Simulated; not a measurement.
# BClFH: molecular dynamics

Purpose: to follow the molecule's vibrations and see whether its bonds hold. The start is relaxed first. Runs: 250 steps of 0.5 fs under a Nosé-Hoover thermostat at 300 K; 250 steps of 1 fs under a Nosé-Hoover thermostat at 300 K. SMILES of the start: FBCl.

Program: an electronic-structure code. Level of theory: RKS PBE-D4/def2-SVP. These are calculated values, not measurements.

### Step 1. The structure to begin with

Bond lengths: B1–Cl2 1.860 Å, B1–F3 1.320 Å, B1–H4 1.190 Å. Angles: Cl2–B1–F3 120.0°, Cl2–B1–H4 120.0°, F3–B1–H4 120.0°.

As a file:

```xyz
4

B     0.0000    0.0000    0.0000
Cl    0.0000    0.0000    1.8600
F     1.1431    0.0000   -0.6600
H    -1.0305    0.0000   -0.5950
```

### Step 2. Preparing the start

The input, input.yaml:

```yaml
crystal:
  periodic: [false, false, false]
  atoms:
    - { symbol: B, position_ang: [0.0, 0.0, 0.0] }
    - { symbol: Cl, position_ang: [0.0, 0.0, 1.86] }
    - { symbol: F, position_ang: [1.1431, 0.0, -0.66] }
    - { symbol: H, position_ang: [-1.0305, 0.0, -0.595] }
basis:
  gaussian: { orbitals: def2-SVP }
hamiltonian:
  xc: pbe
  dispersion: d4
relax:
  f_tol: 0.02
  max_steps: 40
```

On the command line:

```bash
$ dft run input.yaml --threads 1 --pin off --max-ram 2048MiB --backend cpu --events-out ev --progress --plain --runs-dir out
```

The program printed (excerpt; [...] marks lines left out):

```text
Warning: RAYON_NUM_THREADS=1 ignored (pool sized by the plan → 1); use --threads N
[...]
Functional definition: PBE
[...]
555 factors; their error is unknown
[...]
mean field -15918.97587157 eV, -585.0115730108 hartree, gradient 2.0e-5 eV, S^2 0.000000; 0 other end points of the search recorded, 0 dependent functions left out
[...]
reference -15918.97589511 eV, -585.0115738759 hartree; 16, 16 occupied and 35, 35 virtual orbitals, 555 factors
relax step   1: F+E_penalty+E_count = -15919.02516458 eV  Δ(F+E_penalty+E_count) = +0.000e0 eV  max|allowed force component| = 1.889e0 eV/Å  Δτ_max = 0.0000 Å  (24 SCF iters, accepted)
[...]
relax step   5: F+E_penalty+E_count = -15919.14092428 eV  Δ(F+E_penalty+E_count) = -1.645e-4 eV  max|allowed force component| = 3.904e-2 eV/Å  Δτ_max = 0.0026 Å  (24 SCF iters, accepted)
[...]
relax step   6: F+E_penalty+E_count = -15919.14095040 eV  Δ(F+E_penalty+E_count) = -2.612e-5 eV  max|allowed force component| = 7.982e-4 eV/Å  Δτ_max = 0.0009 Å  (19 SCF iters, accepted)
555 factors; their error is unknown
mean field -15919.09105391 eV, -585.0158058836 hartree, gradient 4.0e-5 eV, S^2 0.000000; 1 other end points of the search recorded, 0 dependent functions left out
[...]
reference -15919.09107729 eV, -585.0158067430 hartree; 16, 16 occupied and 35, 35 virtual orbitals, 555 factors
Total energy: -15919.14097378 eV, -585.0176404051 hartree
Atom 0 at    -0.003095     0.000000     0.028522 Å, force    -0.000641     0.000000    -0.000175 eV/Å
Atom 1 at     0.014246    -0.000000     1.782970 Å, force     0.000321    -0.000000    -0.000093 eV/Å
Atom 2 at     1.149122    -0.000000    -0.621652 Å, force    -0.000478    -0.000000     0.000303 eV/Å
Atom 3 at    -1.047672    -0.000000    -0.584840 Å, force     0.000798    -0.000000    -0.000035 eV/Å
Dipole moment:    -0.096408     0.000000    -0.033814 e Å
```

Wall time 6.6 s (1 thread of Arm Neoverse V2, shared host); peak memory 0.12 GiB.

Relaxation path:

```csv
step,energy from step 1 (eV),largest force component (eV/Å)
1,0.0000,1.8890
2,-0.0870,1.1121
3,-0.1144,0.1499
4,-0.1156,0.0821
5,-0.1158,0.0390
6,-0.1158,0.0008
```

Step 1 is the start.

After: Bond lengths: B1–Cl2 1.755 Å, B1–F3 1.323 Å, B1–H4 1.211 Å. Angles: Cl2–B1–F3 118.9°, Cl2–B1–H4 121.0°, F3–B1–H4 120.1°.

### Step 3. Run 1

250 steps of 0.5 fs under a Nosé-Hoover thermostat at 300 K, from the relaxed start.

The input, input.yaml:

```yaml
crystal:
  periodic: [false, false, false]
  atoms:
    - { symbol: B, position_ang: [-0.003095, 0.0, 0.028522] }
    - { symbol: Cl, position_ang: [0.014246, 0.0, 1.78297] }
    - { symbol: F, position_ang: [1.149122, 0.0, -0.621652] }
    - { symbol: H, position_ang: [-1.047672, 0.0, -0.58484] }
basis:
  gaussian: { orbitals: def2-SVP }
hamiltonian:
  xc: pbe
  dispersion: d4
md:
  timestep: 0.5
  n_steps: 250
  ensemble: nvt_nose_hoover
  temperature: 300.0
  initial_velocities: maxwell_boltzmann
  seed: 848817
```

On the command line:

```bash
$ dft run input.yaml --threads 1 --pin off --max-ram 2048MiB --backend cpu --events-out ev --progress --plain --runs-dir out
```

The program printed (excerpt; [...] marks lines left out):

```text
Warning: RAYON_NUM_THREADS=1 ignored (pool sized by the plan → 1); use --threads N
[...]
Functional definition: PBE
[...]
555 factors; their error is unknown
[...]
mean field -15919.09105278 eV, -585.0158058420 hartree, gradient 3.0e-5 eV, S^2 0.000000; 0 other end points of the search recorded, 0 dependent functions left out
[...]
reference -15919.09107614 eV, -585.0158067006 hartree; 16, 16 occupied and 35, 35 virtual orbitals, 555 factors
md step     0: t =     0.00 fs  T =   300.0 K  F+E_penalty+E_count = -15919.14094927 eV  E_kin = 0.077556 eV  conserved = -15919.06339327 eV  (24 SCF iters)
[...]
md step    19: t =     9.50 fs  T =    25.2 K  F+E_penalty+E_count = -15919.06969310 eV  E_kin = 0.006502 eV  conserved = -15919.06324416 eV  (18 SCF iters)
[...]
md step    38: t =    19.00 fs  T =   236.5 K  F+E_penalty+E_count = -15919.12400423 eV  E_kin = 0.061148 eV  conserved = -15919.06336007 eV  (24 SCF iters)
[...]
md step    57: t =    28.50 fs  T =    73.1 K  F+E_penalty+E_count = -15919.08049318 eV  E_kin = 0.018904 eV  conserved = -15919.06326472 eV  (20 SCF iters)
[...]
md step    74: t =    37.00 fs  T =   176.0 K  F+E_penalty+E_count = -15919.10661634 eV  E_kin = 0.045494 eV  conserved = -15919.06332310 eV  (24 SCF iters)
md step    75: t =    37.50 fs  T =   200.3 K  F+E_penalty+E_count = -15919.11281215 eV  E_kin = 0.051770 eV  conserved = -15919.06334473 eV  (24 SCF iters)
```

### Step 4. The log goes on: dynamics from the start

The log, continued (excerpt; [...] marks lines left out):

```text
md step    76: t =    38.00 fs  T =   222.6 K  F+E_penalty+E_count = -15919.11848038 eV  E_kin = 0.057538 eV  conserved = -15919.06336133 eV  (24 SCF iters)
[...]
md step   100: t =    50.00 fs  T =    66.5 K  F+E_penalty+E_count = -15919.07502864 eV  E_kin = 0.017203 eV  conserved = -15919.06327345 eV  (20 SCF iters)
[...]
md step   124: t =    62.00 fs  T =   265.4 K  F+E_penalty+E_count = -15919.12389617 eV  E_kin = 0.068607 eV  conserved = -15919.06332575 eV  (23 SCF iters)
[...]
md step   148: t =    74.00 fs  T =    41.0 K  F+E_penalty+E_count = -15919.06223007 eV  E_kin = 0.010601 eV  conserved = -15919.06321540 eV  (20 SCF iters)
[...]
md step   170: t =    85.00 fs  T =   282.8 K  F+E_penalty+E_count = -15919.11867473 eV  E_kin = 0.073097 eV  conserved = -15919.06331821 eV  (24 SCF iters)
md step   171: t =    85.50 fs  T =   266.4 K  F+E_penalty+E_count = -15919.11406792 eV  E_kin = 0.068857 eV  conserved = -15919.06329717 eV  (24 SCF iters)
```

### Step 5. More of the same log: dynamics from the start

Output, continued (excerpt; [...] marks lines left out):

```text
md step   172: t =    86.00 fs  T =   249.6 K  F+E_penalty+E_count = -15919.10938345 eV  E_kin = 0.064515 eV  conserved = -15919.06328040 eV  (24 SCF iters)
[...]
md step   191: t =    95.50 fs  T =    92.2 K  F+E_penalty+E_count = -15919.06545409 eV  E_kin = 0.023825 eV  conserved = -15919.06327066 eV  (25 SCF iters)
[...]
md step   210: t =   105.00 fs  T =   303.4 K  F+E_penalty+E_count = -15919.11299495 eV  E_kin = 0.078441 eV  conserved = -15919.06329509 eV  (24 SCF iters)
[...]
md step   229: t =   114.50 fs  T =    90.6 K  F+E_penalty+E_count = -15919.05239286 eV  E_kin = 0.023417 eV  conserved = -15919.06327478 eV  (24 SCF iters)
[...]
md step   248: t =   124.00 fs  T =   387.4 K  F+E_penalty+E_count = -15919.12080118 eV  E_kin = 0.100163 eV  conserved = -15919.06329846 eV  (24 SCF iters)
md step   249: t =   124.50 fs  T =   387.2 K  F+E_penalty+E_count = -15919.11998849 eV  E_kin = 0.100110 eV  conserved = -15919.06328310 eV  (25 SCF iters)
[...]
md step   250: t =   125.00 fs  T =   385.8 K  F+E_penalty+E_count = -15919.11887589 eV  E_kin = 0.099744 eV  conserved = -15919.06327775 eV  (23 SCF iters)
Total energy: -15919.11889915 eV, -585.0168291774 hartree
Atom 0 at     0.001182    -0.023699     0.037734 Å, force     0.605569     0.493722    -0.149752 eV/Å
Atom 1 at     0.011147     0.002235     1.786115 Å, force     0.060332    -0.135906     0.075363 eV/Å
Atom 2 at     1.150782     0.006020    -0.633213 Å, force    -0.176075    -0.188427     0.276607 eV/Å
Atom 3 at    -1.015855     0.062101    -0.576324 Å, force    -0.489826    -0.169388    -0.202217 eV/Å
Dipole moment:    -0.102734    -0.018779    -0.016713 e Å
```

Run time: 2.9 min. Hardware: 1 thread of Arm Neoverse V2, shared host; peak memory 0.093 GiB.

### Step 6. The trajectory

One step in 13; energies are changes from step 0:

```csv
time (fs),T (K),potential energy change (meV/atom),conserved energy change (meV/atom)
0.0,300,0.0,0.00
6.5,112,12.2,0.02
13.0,59,15.6,0.02
19.5,248,3.5,0.01
26.0,174,8.5,0.01
32.5,34,17.7,0.03
39.0,258,3.4,0.00
45.5,224,6.1,0.01
52.0,51,17.5,0.03
58.5,190,8.8,0.02
65.0,265,4.7,0.01
71.5,46,19.3,0.03
78.0,214,8.7,0.01
84.5,298,4.5,0.01
91.0,101,18.0,0.03
97.5,148,15.4,0.03
104.0,320,5.7,0.02
110.5,137,18.8,0.04
117.0,128,20.0,0.04
123.5,386,5.0,0.02
125.0,386,5.5,0.03
```

time (fs), T (K) and a bar:
```
      0.0        300 #######################
      5.5        145 ##########
     11.0         23 
     16.5        150 ##########
     21.5        262 ####################
     27.0        133 #########
     32.5         34 #
     38.0        223 ################
     43.5        277 #####################
     49.0         85 #####
     54.5         65 ###
     60.0        225 #################
     65.0        265 ####################
     70.5         74 ####
     76.0        124 ########
     81.5        310 ########################
     87.0        218 ################
     92.5         65 ###
     98.0        164 ############
    103.5        324 #########################
    108.5        220 ################
    114.0         84 #####
    119.5        228 #################
    125.0        386 ##############################
```

Maxima of the velocity power spectrum (cm⁻¹, relative height; resolution about 530 cm⁻¹): 800 (100).

### Step 7. Snapshots as a file

Extended XYZ, with forces in eV/Å:

```xyz
4
time_fs=15.5 T=118 dE=0.0474
B    -0.007   -0.017   -0.001    0.148    0.483    0.453
Cl    0.010    0.001    1.805   -0.044   -0.121   -1.093
F     1.159    0.004   -0.643   -0.407   -0.162    0.304
H    -1.049    0.070   -0.648    0.302   -0.200    0.335
4
time_fs=31.0 T=29 dE=0.0721
B     0.035    0.025    0.066   -1.033   -0.700   -0.925
Cl    0.006   -0.002    1.778    0.325    0.183    1.105
F     1.143   -0.005   -0.638    0.550    0.236   -0.036
H    -1.040   -0.106   -0.495    0.157    0.281   -0.143
4
time_fs=47.0 T=158 dE=0.0420
B    -0.027   -0.022    0.005    1.086    0.578    0.496
Cl    0.017    0.002    1.791   -0.181   -0.157   -0.689
F     1.156    0.005   -0.620   -0.601   -0.215    0.216
H    -1.034    0.087   -0.637   -0.305   -0.206   -0.024
4
time_fs=62.5 T=274 dE=0.0152
B    -0.017    0.007    0.010   -0.022   -0.225    0.751
Cl    0.022   -0.001    1.777   -0.174    0.062   -0.166
F     1.143   -0.001   -0.599    0.421    0.079   -0.467
H    -1.046   -0.040   -0.605   -0.225    0.083   -0.119
4
time_fs=78.0 T=214 dE=0.0350
B     0.003    0.008    0.057   -0.514   -0.283   -0.996
Cl    0.016   -0.001    1.766    0.096    0.073    1.212
F     1.143   -0.001   -0.609    0.165    0.094   -0.154
H    -1.069   -0.048   -0.526    0.254    0.116   -0.061
4
time_fs=94.0 T=63 dE=0.0828
B    -0.019   -0.027   -0.009    0.552    0.705    0.454
Cl    0.012    0.002    1.807   -0.152   -0.175   -1.293
F     1.161    0.006   -0.639   -0.641   -0.242    0.391
H    -1.040    0.093   -0.687    0.242   -0.288    0.448
4
time_fs=109.5 T=181 dE=0.0633
B     0.035    0.026    0.050   -0.704   -0.770   -0.114
Cl    0.004   -0.002    1.787    0.338    0.219    0.480
F     1.146   -0.004   -0.646    0.528    0.273   -0.031
H    -1.028   -0.129   -0.492   -0.162    0.279   -0.336
4
time_fs=125.0 T=386 dE=0.0221
B     0.001   -0.024    0.038    0.606    0.494   -0.150
Cl    0.011    0.002    1.786    0.060   -0.136    0.075
F     1.151    0.006   -0.633   -0.176   -0.188    0.277
H    -1.016    0.062   -0.576   -0.490   -0.169   -0.202
```

Reading of run 1. Against a set 300 K the second half averages 197 K with a spread of 99 K; 12 meV/atom has gone into potential energy, and a thermostat that acts over some 100 fs has not made it up in 125 fs. The conserved energy strays from its start by at most 0.05 meV/atom, 0.4 % of the mean kinetic energy, so a step of 0.5 fs is short enough over this time. The bonds all hold.

(Continued in part 2 of 2.)
